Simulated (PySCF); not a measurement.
Gas-phase reaction: (CH₃)₂SiH₂ + 2 C₂HF ⇌ (CH₃)₂SiF₂ + 4 CH

Energies from PySCF, thermal terms from the rigid-rotor harmonic-oscillator model, ideal gas at 1 bar. † marks an energy on the PBE0/def2-TZVP geometry and frequencies; other levels use their own. 6-31G* has spherical d functions here. Open shells (unrestricted): CH (multiplicity 2, electronic degeneracy 4); the rest are closed-shell singlets. Spin-orbit splitting is ignored; it lowers the true energy and changes the entropy of CH. B3LYP is the form with VWN-RPA correlation. The harmonic model lacks anharmonicity and excited electronic states, which grow with temperature; levels with a mode under 35 cm⁻¹ are left out. Internal rotation in (CH₃)₂SiH₂, (CH₃)₂SiF₂ is treated as a harmonic vibration of one conformer, which makes the entropy rough. Warning, spin contamination: CH (B3LYP/def2-TZVP†, M06-2X/def2-TZVP†, PBE/def2-SVP, PBE0/def2-QZVP†, PBE0/def2-SVP†, PBE0/def2-TZVP, r2SCAN/def2-TZVP†, ωB97M-V/def2-TZVP†, ωB97X-V/def2-TZVP†).

```tsv
level	ΔE electronic, kJ	ΔH°(298 K), kJ	ΔS°(298 K), J/K	ΔG°(1200 K), kJ
B3LYP/6-31G*	1409	1358	311	975
B3LYP/def2-TZVP†	1382	1332	314	944
M06-2X/def2-TZVP†	1419	1369	314	981
PBE/def2-SVP	1611	1562	315	1175
PBE0/def2-QZVP†	1443	1393	314	1005
PBE0/def2-SVP†	1530	1480	314	1092
PBE0/def2-TZVP	1448	1398	314	1010
r2SCAN/def2-TZVP†	1412	1362	314	974
ωB97M-V/def2-TZVP†	1399	1349	314	961
ωB97X-V/def2-TZVP†	1388	1338	314	950
```
ΔH° is lowest at B3LYP/def2-TZVP† and highest at PBE/def2-SVP. No reference value is set beside these.
